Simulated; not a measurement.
Results of r²SCAN (plane waves, PAW) for CsCl-type TlBr.

Numerical settings: plane-wave cutoff 600 eV, 6×6×6 k mesh, scalar-relativistic PAW data made under PBE.

Computed at the level's own relaxed cell.

Elastic tensor (GPa, Voigt notation, ions relaxed):

```
   42.2    15.8    15.8     0.0     0.0     0.0
   15.8    42.2    15.8     0.0     0.0     0.0
   15.8    15.8    42.2     0.0     0.0     0.0
    0.0     0.0     0.0     8.6     0.0     0.0
    0.0     0.0     0.0     0.0     8.6     0.0
    0.0     0.0     0.0     0.0     0.0     8.6
```

Worked from these constants: the tetragonal shear constant is C′ = (C11 − C12)/2 = 13.2 GPa against C44 = 8.6 GPa, so the C44 shear is the softer. The Zener ratio C44/C′ is 0.65 (1 for an isotropic solid), and the Cauchy pressure C12 − C44 is 7.2 GPa. With C11 + 2C12 = 73.8 GPa all three Born conditions hold; they don't test modes at the zone boundary.

Spin–orbit coupling is not included; it can shift volumes and moduli of such heavy elements.

Static lattice: no zero-point or thermal effects.
